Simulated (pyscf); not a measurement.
•C≡CH + H₂O -> HC≡C–OH + H•, a substitution at O (doublet surface; H–O broken, C–O formed). PySCF, gas phase, ωB97X-D3(BJ)/def2-SVP geometries. MP2 and CC: frozen core, UHF for open shells. ΔMP2 is the change of the MP2 total energy from the triple- to the quadruple-zeta basis. Energies in kcal/mol from the separated reactants.

Small-basis levels: PySCF, no dispersion term, spherical d functions. AM1 to PM7: differences of heats of formation from MOPAC. GFN2-xTB: tblite. Open shells are spin-unrestricted. 

```tsv
level	barrier	reaction energy
SVWN5/6-31G*	-9.4	-25.5
PBE/6-31G*	5.9	-18.2
B3LYP/STO-3G	0.3	-16.7
B3LYP/3-21G	1.4	-21.8
B3LYP/LANL2DZ	17.3	-4.1
B3LYP/6-31G*	16.3	-12.2
PBE/def2-SVP	4.2	-19.1
GFN2-xTB	23.2	-29.6
AM1	-4.4	-12.0
PM3	-3.6	-19.2
PM6	-13.7	-8.5
PM7	-9.4	-7.2
CCSD(T)/def2-TZVPP + ΔMP2(QZVPP)	30.5	-1.4
```

Against the last row the barrier runs from -44.2 (PM6) to -7.3 kcal/mol (GFN2-xTB). At SVWN5/6-31G*, AM1, PM3, PM6, PM7 this geometry lies under one side, so the entry may be no barrier of that level: it is a single point on another level's saddle. CCSD(T)/def2-TZVPP + ΔMP2(QZVPP) has limits of its own. On the reactant side the descent ends in a complex, 6.4 kcal/mol under the separated species and 31.5 kcal/mol under the saddle at ωB97X-D3(BJ)/def2-TZVP. At ωB97X-D3(BJ) the barrier from the zero used here is 25.1 kcal/mol. The same reactants have a lower exit, to H₂C=C•–OH (barrier +17.5 kcal/mol at ωB97M-D3(BJ), against +23.5 kcal/mol here). HC≡C–OH lies 36.7 kcal/mol over its isomer H₂C=C=O (electronic energy, ωB97M-D3(BJ)). This is the saddle that the search found; another between the same sides may lie lower. The angle at the attacked O is 122°. The CCSD(T) − MP2 part came from the unnamed code, without density fitting, on the same reference. An open-shell T1 diagnostic exceeds 0.045. A UHF reference is spin-contaminated (<S²> up to 1.15), which harms MP2 most. C₂H has a Π state close over its Σ ground state, and the state reached was not checked.
